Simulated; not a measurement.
One start relaxed at several levels (unnamed code in def2-TZVP; correlated levels with the program's default frozen cores; PBE unrestricted, r2SCAN unrestricted, B3LYP (VWN5) unrestricted, PBE0 unrestricted, CCSD(T) unrestricted): LiF, multiplicity 1.

```xyz
2

Li    -0.3879    -0.3324    -0.5546
F      0.3879     0.3324     0.5546
```
Charge 0, spin multiplicity 1.

CCSD(T) started from a stationary point reached with PBE0/def2-TZVP. Bonds are judged by distance (1.2 times the sum of covalent radii, 1.32 for bridging hydrogen, 1.5 where pieces are held stiffly; atoms across a flat four-ring of two O, N, S or halogen bridges, and doubly bridged s-block atoms, are not joined).

```tsv
level	first stationary point	lowering from it (kcal/mol)	final structure	point group	F–Li bonds (Å)	lowest mode (cm⁻¹)	rough cost (core-s, shared machine)
PBE	minimum	0.0	same bonds	C∞v	1.572	902	8
r2SCAN	minimum	0.0	same bonds	C∞v	1.569	910	20
B3LYP (VWN5)	minimum	0.0	same bonds	C∞v	1.562	926	9
PBE0	minimum	0.0	same bonds	C∞v	1.560	928	10
CCSD(T)	minimum	0.0	same bonds	C∞v	…	…	70 (from a pre-relaxed start)
```

Question: Estimate the withheld CCSD(T) entries.

Answer: 
- CCSD(T), F–Li bonds (Å): 1.568
- CCSD(T), lowest mode (cm⁻¹): 923

No other multiplicity that converged ends lower.
PBE, r2SCAN, B3LYP (VWN5), PBE0: At the end point <S²> = 0.00.
CCSD(T): At the end point <S²> of the reference = 0.00.
CCSD(T): Frozen core orbitals: 1, fewer than the noble-gas cores hold.
